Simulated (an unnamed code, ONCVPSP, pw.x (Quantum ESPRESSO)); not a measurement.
# pw.x on fcc Ra: one setting changed

Potential: optimised norm-conserving Vanderbilt (ONCV), ONCVPSP 4.0.1.1 (patched build), PBE; core [Xe] 4f14 5d10, reference 6s2 6p6 7s2; waves: 6s+7s: rc 3.25 bohr, ncon 3, nbas 6, qcut 3.6 1/bohr, 2 projectors; 6p: rc 2.75 bohr, ncon 4, nbas 7, qcut 3.6 1/bohr, 2 projectors, debl 2.7 Ha; d scattering state at 0.32 Ha: rc 3.15 bohr, ncon 3, nbas 7, qcut 2.9 1/bohr, 1 projector; local part: polynomial inside 2.50 bohr (lpopt 5, dvloc0 0 Ha); core correction: Teter function, fcfact 2.75, rcfact 1.8. In the d channel the program set the typed energies aside and used 0.050 Ha.

The reference run (k-mesh 9³, cutoffs 50/200 Ry, Fermi–Dirac 0.01 Ry, mixing_beta 0.4, conv_thr 1e-9, no spin) gives 0.49 GPa at 68.232 Å³/atom, where all-electron LAPW gives 0.38 GPa. This run, with its own iteration cap, changes degauss to 0.002.

```
&control
  calculation='scf', prefix='x', pseudo_dir='./', outdir='./tmp', tstress=.true., disk_io='none'
/
&system
  ibrav=0, nat=1, ntyp=1, ecutwfc=50, ecutrho=200, nbnd=12,
  occupations='smearing', smearing='fd', degauss=0.002
/
&electrons
  conv_thr=1e-09, mixing_beta=0.4, electron_maxstep=60
/
ATOMIC_SPECIES
Ra 1.0 Ra.UPF
CELL_PARAMETERS angstrom
  0.00000000 3.24329188 3.24329188
  3.24329188 0.00000000 3.24329188
  3.24329188 3.24329188 0.00000000
ATOMIC_POSITIONS crystal
Ra 0.0000 0.0000 0.0000
K_POINTS automatic
9 9 9 0 0 0
```

```bash
pw.x < Ra.scf.in > Ra.scf.out
```

How does the run end?

It converges in 7 iterations; the free energy moves by +39.1 meV/atom and the pressure by -0.03 GPa. In a metal, with Fermi–Dirac smearing, F lies below its zero-width value by a term in the square of the width.

```
Message from routine setup:
     using ibrav=0 with symmetry is DISCOURAGED, use correct ibrav instead
     lattice parameter (alat)  =       8.6676  a.u.
     unit-cell volume          =     460.4524 (a.u.)^3
     number of electrons       =        10.00
     number of Kohn-Sham states=           12
     kinetic-energy cutoff     =      50.0000  Ry
     charge density cutoff     =     200.0000  Ry
     scf convergence threshold =      1.0E-09
     Exchange-correlation= PBE
     number of k points=    35  Fermi-Dirac smearing, width (Ry)=  0.0020
     iteration #  1     ecut=    50.00 Ry     beta= 0.40
     total energy              =     -55.90942912 Ry
     estimated scf accuracy    <       0.00166918 Ry
     iteration #  2     ecut=    50.00 Ry     beta= 0.40
     total energy              =     -55.90947343 Ry
     estimated scf accuracy    <       0.00031862 Ry
     iteration #  3     ecut=    50.00 Ry     beta= 0.40
     total energy              =     -55.90952014 Ry
     estimated scf accuracy    <       0.00002145 Ry
     iteration #  4     ecut=    50.00 Ry     beta= 0.40
     total energy              =     -55.90952163 Ry
     estimated scf accuracy    <       0.00000018 Ry
     iteration #  5     ecut=    50.00 Ry     beta= 0.40
     total energy              =     -55.90952170 Ry
     estimated scf accuracy    <       0.00000004 Ry
     iteration #  6     ecut=    50.00 Ry     beta= 0.40
     total energy              =     -55.90952170 Ry
     estimated scf accuracy    <          3.1E-09 Ry
     iteration #  7     ecut=    50.00 Ry     beta= 0.40
     the Fermi energy is     6.1321 ev
!    total energy              =     -55.90952170 Ry
     estimated scf accuracy    <          3.0E-11 Ry
     smearing contrib. (-TS)   =      -0.00028572 Ry
     The total energy is F=E-TS. E is the sum of the following terms:
     one-electron contribution =     -10.96295563 Ry
     hartree contribution      =       7.91469983 Ry
     xc contribution           =     -15.45755463 Ry
     ewald contribution        =     -37.40342555 Ry
     convergence has been achieved in   7 iterations
          total   stress  (Ry/bohr**3)                   (kbar)     P=        4.64
     Message from routine punch:
     Nothing written, as per user request (disk_io='none')
```

The run took about 16 s on one core of a shared host (Intel(R) Xeon(R) Platinum 8259CL CPU @ 2.50GHz, 48 threads, 187 GiB, load 28).

The version of Quantum ESPRESSO was 7.5.
